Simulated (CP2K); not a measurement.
**UB97-D/pob-TZVP-rev2 (ngrids 4) run of BN (boron nitride)**

Aim: the energy change on altering one bond length of BN (boron nitride) at UB97-D/pob-TZVP-rev2 (ngrids 4), from 2 runs. 

Program for the calculation: CP2K 2026.2.

1 further run of the same task is left out (set aside as unsound or not needed).

## 1. Starting point

BN has 2 atoms, charge 0, and is taken as a triplet. As SMILES, `B#N`. The coordinates come from a PBE0-D4/def2-TZVP relaxation.

Bond lengths: B1–N2 1.315 Å.

## 2. A single-point energy at UB97-D/pob-TZVP-rev2 (ngrids 4)

Contents of molecule.xyz:

```xyz
2

B      0.000000     0.000000    -0.023520
N      0.000000     0.000000     1.291950
```

Contents of run.inp:

```
&GLOBAL
    PROJECT_NAME run
    RUN_TYPE ENERGY
    PRINT_LEVEL MEDIUM
&END GLOBAL
&FORCE_EVAL
    METHOD QS
    &DFT
        BASIS_SET_FILE_NAME BASIS_pob
        POTENTIAL_FILE_NAME POTENTIAL
        MULTIPLICITY 3
        LSD T
        ! Quickstep
        &QS
            METHOD GAPW
            EPS_DEFAULT 1.0E-10
        &END QS
        &MGRID
            CUTOFF 250
            REL_CUTOFF 40
            NGRIDS 4
        &END MGRID
        ! no periodic images
        &POISSON
            PERIODIC NONE
            POISSON_SOLVER MULTIPOLE
        &END POISSON
        ! self-consistent field
        &SCF
            SCF_GUESS ATOMIC
            EPS_SCF 1.0E-05
            MAX_SCF 40
            &OT
                MINIMIZER DIIS
                PRECONDITIONER FULL_ALL
            &END OT
            &OUTER_SCF
                EPS_SCF 1.0E-05
                MAX_SCF 2
            &END OUTER_SCF
        &END SCF
        &XC
            &XC_FUNCTIONAL
                &GGA_XC_B97_D
                &END GGA_XC_B97_D
            &END XC_FUNCTIONAL
        &END XC
        ! extra output
        &PRINT
            &MOMENTS
                PERIODIC F
                REFERENCE COM
                MAX_MOMENT 1
            &END MOMENTS
            &MO_CUBES
                NLUMO 2
                NHOMO -1
                WRITE_CUBE F
            &END MO_CUBES
            &HIRSHFELD OFF
            &END HIRSHFELD
        &END PRINT
    &END DFT
    ! structure
    &SUBSYS
        ! vacuum box
        &CELL
            ABC 7 7 8.3
            PERIODIC NONE
        &END CELL
        &TOPOLOGY
            COORD_FILE_NAME molecule.xyz
            COORD_FILE_FORMAT XYZ
            &CENTER_COORDINATES
            &END CENTER_COORDINATES
        &END TOPOLOGY
        &KIND B
            BASIS_SET pob-TZVP-rev2
            POTENTIAL ALL
        &END KIND
        &KIND N
            BASIS_SET pob-TZVP-rev2
            POTENTIAL ALL
        &END KIND
    &END SUBSYS
&END FORCE_EVAL
```

Started as:

```
$ OMP_NUM_THREADS=1 cp2k.psmp run.inp > run.out
```

The log of the run:

```text
CP2K| version string:                                       CP2K version 2026.2
[...]
 GLOBAL| Method name                                                        CP2K
[...]
 GLOBAL| Run type                                                         ENERGY
[...]
 DFT| Spin unrestricted (spin-polarized) Kohn-Sham calculation               UKS
 DFT| Multiplicity                                                             3
[...]
 DFT| Charge                                                                   0
[...]
 FUNCTIONAL| GGA_XC_B97_D:
[...]
 QS| Method:                                                                GAPW
[...]
 QS| Density cutoff [a.u.]:                                                125.0
[...]
 QS| Relative density cutoff [a.u.]:                                        20.0
[...]
                             - Atoms:                                          2
[...]
                             - Spherical basis functions:                     36
[...]
 Number of electrons:                                                          7
[...]
     1 OT DIIS     0.15E+00    0.5     0.18864822       -75.2932444158 -7.53E+01
[...]
    37 OT DIIS     0.15E+00    0.5     0.00000961       -79.3651558039  6.80E-09
  *** SCF run converged in    37 steps ***
[...]
  Overlap energy of the core charge distribution:               0.00002630644325
  Self energy of the core charge distribution:                -64.05191455199152
  Core Hamiltonian energy:                                    -14.01125481169730
  Hartree energy:                                              16.21212074258330
  Exchange-correlation energy:                                 -4.09089077866992
[...]
                     Mulliken Population Analysis
 #  Atom  Element  Kind  Atomic population (alpha,beta) Net charge  Spin moment
       1     B        1         2.835593     1.770190     0.394217     1.065403
       2     N        2         4.164407     3.229810    -0.394217     0.934598
 # Total charge and spin        7.000000     5.000000     0.000000     2.000001
[...]
  Dipole moment [Debye]
    X= -0.2802076E-05 Y= -0.6829564E-06 Z= -0.2269710E+01  Total=      2.2697100
[...]
 HOMO - LUMO gap [eV] :    0.468446
 ENERGY| Total FORCE_EVAL ( QS ) energy [hartree]            -79.365155803862478
[...]
```

Run time: 65 s. Hardware: 1 thread of Arm Neoverse V1, shared host; peak memory 0.34 GiB.

## 3. The distorted shape at the same level

Contents of molecule.xyz:

```xyz
2

B      0.000000     0.000000     0.108050
N      0.000000     0.000000     1.291950
```

Contents of job.inp:

```
&GLOBAL
   PROJECT_NAME job
   RUN_TYPE ENERGY
   PRINT_LEVEL MEDIUM
&END GLOBAL

&FORCE_EVAL
   METHOD Quickstep
   &DFT
      BASIS_SET_FILE_NAME BASIS_pob
      POTENTIAL_FILE_NAME POTENTIAL
      CHARGE 0
      MULTIPLICITY 3
      UKS T
      # Quickstep
      &QS
         METHOD GAPW
         EPS_DEFAULT 1.0E-10
      &END QS
      # plane-wave cutoff in Ry
      &MGRID
         CUTOFF 250
         REL_CUTOFF 40
         NGRIDS 4
      &END MGRID
      # no periodic images
      &POISSON
         PERIODIC NONE
         POISSON_SOLVER MULTIPOLE
      &END POISSON
      &SCF
         SCF_GUESS ATOMIC
         EPS_SCF 1.0E-05
         MAX_SCF 40
         &OT ON
            MINIMIZER DIIS
            PRECONDITIONER FULL_ALL
         &END OT
         &OUTER_SCF
            EPS_SCF 1.0E-05
            MAX_SCF 2
         &END OUTER_SCF
      &END SCF
      &XC
         &XC_FUNCTIONAL
            &GGA_XC_B97_D
            &END GGA_XC_B97_D
         &END XC_FUNCTIONAL
      &END XC
      # extra output
      &PRINT
         &MOMENTS
            PERIODIC F
            REFERENCE COM
            MAX_MOMENT 1
         &END MOMENTS
         &MO_CUBES
            NLUMO 2
            NHOMO -1
            WRITE_CUBE F
         &END MO_CUBES
         &HIRSHFELD OFF
         &END HIRSHFELD
      &END PRINT
   &END DFT
   &SUBSYS
      &CELL
         ABC [angstrom] 7 7 8.2
         PERIODIC NONE
      &END CELL
      &TOPOLOGY
         COORD_FILE_NAME molecule.xyz
         COORD_FILE_FORMAT XYZ
         &CENTER_COORDINATES
         &END CENTER_COORDINATES
      &END TOPOLOGY
      &KIND B
         BASIS_SET pob-TZVP-rev2
         POTENTIAL ALL
      &END KIND
      &KIND N
         BASIS_SET pob-TZVP-rev2
         POTENTIAL ALL
      &END KIND
   &END SUBSYS
&END FORCE_EVAL
```

Started as:

```
$ OMP_NUM_THREADS=1 cp2k.psmp job.inp > job.out
```

The log of the run:

```text
CP2K| version string:                                       CP2K version 2026.2
[...]
 GLOBAL| Method name                                                        CP2K
[...]
 GLOBAL| Run type                                                         ENERGY
[...]
 DFT| Spin unrestricted (spin-polarized) Kohn-Sham calculation               UKS
 DFT| Multiplicity                                                             3
[...]
 DFT| Charge                                                                   0
[...]
 FUNCTIONAL| GGA_XC_B97_D:
[...]
 QS| Method:                                                                GAPW
[...]
 QS| Density cutoff [a.u.]:                                                125.0
[...]
 QS| Relative density cutoff [a.u.]:                                        20.0
[...]
                             - Atoms:                                          2
[...]
                             - Spherical basis functions:                     36
[...]
 Number of electrons:                                                          7
[...]
     1 OT DIIS     0.15E+00    0.5     0.19226065       -75.3053484817 -7.53E+01
[...]
    16 OT DIIS     0.15E+00    0.5     0.00000814       -79.3347326654 -9.77E-07
  *** SCF run converged in    16 steps ***
[...]
  Overlap energy of the core charge distribution:               0.00027906773247
  Self energy of the core charge distribution:                -64.05191455199152
  Core Hamiltonian energy:                                    -13.68869713985042
  Hartree energy:                                              15.93762531587004
  Exchange-correlation energy:                                 -4.17564403258410
[...]
                     Mulliken Population Analysis
 #  Atom  Element  Kind  Atomic population (alpha,beta) Net charge  Spin moment
       1     B        1         2.936268     1.800783     0.262949     1.135485
       2     N        2         4.063732     3.199217    -0.262949     0.864515
 # Total charge and spin        7.000000     5.000000     0.000000     2.000000
[...]
  Dipole moment [Debye]
    X=  0.2374717E-04 Y= -0.5388656E-05 Z= -0.2148709E+01  Total=      2.1487085
[...]
 HOMO - LUMO gap [eV] :    0.433109
 ENERGY| Total FORCE_EVAL ( QS ) energy [hartree]            -79.334732665391201
[...]
```

It took 33 s on 1 thread of Arm Neoverse V1, shared host; peak memory 0.34 GiB.

## 4. Results

At UB97-D/pob-TZVP-rev2 (ngrids 4):

| quantity | value |
| --- | --- |
| first shape: total energy | -79.36516 Eh |
| first shape: dipole moment | 2.27 D |
| first shape: HOMO energy (highest over α and β) | -6.70 eV |
| first shape: LUMO energy (lowest over α and β) | -6.24 eV |
| first shape: ⟨S²⟩ | 2.003 |
| distorted shape: total energy | -79.33473 Eh |
| distorted shape: dipole moment | 2.15 D |
| distorted shape: HOMO energy (highest over α and β) | -6.89 eV |
| distorted shape: ⟨S²⟩ | 2.003 |
| energy change with the B1–N2 bond shortened from 1.315 to 1.184 Å | 0.828 eV |

With the B1–N2 bond shortened from 1.315 to 1.184 Å the energy rises by 0.83 eV (79.9 kJ/mol). The first shape isn't relaxed at this level, so the change isn't measured from a minimum.
